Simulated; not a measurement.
Two isomers of C3H3F2N: A = `NC=C=C(F)F`, B = `FC1(F)CC=N1`.

Program: an electronic-structure code. Geometries: PBE0-D4/def2-TZVP. ΔE: electronic, gas phase. CCSD(T)/CBS adds triple-zeta CCSD(T) − MP2 to the extrapolated MP2 energy (def2 sets, frozen cores). Functionals use def2-TZVPP. One conformer a species, not always the lowest.

A:

```xyz
9

N    -0.1957   -1.4273    1.0658
C    -0.0923   -0.8343   -0.1617
C     0.1067    0.4411   -0.4052
C     0.3445    1.6699   -0.7077
F     1.5418    2.2327   -0.8060
F    -0.5667    2.5989   -0.9656
H    -0.6562   -2.3187    1.1128
H    -0.3340   -0.8281    1.8619
H    -0.1481   -1.5341   -0.9942
```

B:

```xyz
9

F     0.781   -1.821   -0.304
C     0.056   -0.866    0.293
F    -0.149   -1.249    1.560
C     0.547    0.582    0.094
C    -0.790    0.637   -0.589
N    -1.190   -0.568   -0.419
H     1.426    0.693   -0.541
H     0.655    1.168    1.008
H    -1.335    1.425   -1.103
```

(1) Which is lower in electronic energy at CCSD(T)/CBS, and by how much? (An estimate is asked.)

(2) Give E(B) − E(A) in kJ/mol with MP2/def2-TZVPP, ωB97M-V, CCSD(T)/def2-TZVPP, PBE-D4, r2SCAN-D4, CCSD/def2-TZVPP, B2PLYP. (Estimate.)

Largest T1 diagnostic: 0.014.

Answers

(1) The program gave: B, by 78.6 kJ/mol.

(2) The program gave: MP2/def2-TZVPP -81.7, ωB97M-V -72.9, CCSD(T)/def2-TZVPP -81.7, PBE-D4 -43.9, r2SCAN-D4 -51.3, CCSD/def2-TZVPP -84.3, B2PLYP -56.3. None reverses the order clearly.

From PBE to PBE0 (25 % exact exchange), in def2-TZVPP and without D4, E(B) − E(A) moves by −20.0 kJ/mol. The D4 term adds −3.3 kJ/mol with B3LYP and −1.4 kJ/mol with PBE0; it sums over pairs of atoms, weighted by their polarisabilities, and B3LYP, whose exchange is more repulsive, gets the larger term.

B3LYP here is the variant with VWN-RPA as its local correlation; programs differ in this.

Wall times of runs on species here (9 atoms): PBE-D4/def2-TZVPP single point (2 runs), 2 to 3.3 s each; PBE0-D4/def2-TZVPP single point (2 runs), 2.1 to 3.6 s each; r2SCAN-D4/def2-TZVPP single point (2 runs), 3.3 to 6.5 s each; wB97M-V/def2-TZVPP single point (2 runs), 8 to 14 s each; PBE0-D4/def2-TZVP relaxation (2 runs), 27 to 28 s each; CCSD(T)/def2-TZVPP single point (2 runs), 2.3 to 3.7 min each. They ran on 4 threads of Arm Neoverse N1 or Arm Neoverse V1. The hosts were shared with other jobs. The program was a development build.
